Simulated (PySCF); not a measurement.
Static polarisabilities and like-pair C6 coefficients by linear response at CAM-B3LYP/def2-SVPD (PySCF, frozen core in the response, non-relativistic, gas phase), PBE0-D3(BJ)/def2-SVP geometries, one conformer each; atomic units unless stated. Spin–orbit coupling is left out although an atom past zinc is present.

```tsv
label	species	α	C6
P	`N#N` (N2)	11.0	66.29
Q	`CCB(C)P[SiH3]` (C3H12BPSi)	108.6	4176
R	`BP[SiH2]CCC` (C3H12BPSi)	110.5	4249
S	`C=CS[SiH3]` (C2H6SSi)	74.2	1909
T	`[SiH3][C@H](BP)CC` (C3H12BPSi)	108.5	4160
U	`C#[C][GeH2][C]#N` (C3H3GeN)	64.5	1511
```

Estimate the unlike-pair coefficients by the rule C6(AB) = 2·C6(AA)·C6(BB) / [C6(AA)·αB/αA + C6(BB)·αA/αB], and compare with the geometric mean, for PQ, PR, PS, PU, QS, RS, RT and RU.

```csv
pair,combination rule,geometric mean,ratio
PQ,513.4,526.1,0.976
PR,517,530.7,0.974
PS,346.4,355.8,0.974
PU,309.7,316.5,0.979
QS,2824,2824,1.000
RS,2848,2848,1.000
RT,4204,4204,1.000
RU,2533,2534,1.000
```

The rule is exact for one-pole polarisabilities and never exceeds the geometric mean; the two meet where both partners have the same effective excitation energy. These unlike-pair values are estimates, not computed integrals.

Timing: 6 timed runs behind this (TDDFT CAM-B3LYP/def2-SVPD; inputs of 2 to 18 atoms) needed 1.2 s to 3.2 min of wall time each (median 1.9 min), on one thread of various Arm Neoverse and Intel Xeon processors (where recorded). Some hosts were shared with other jobs.
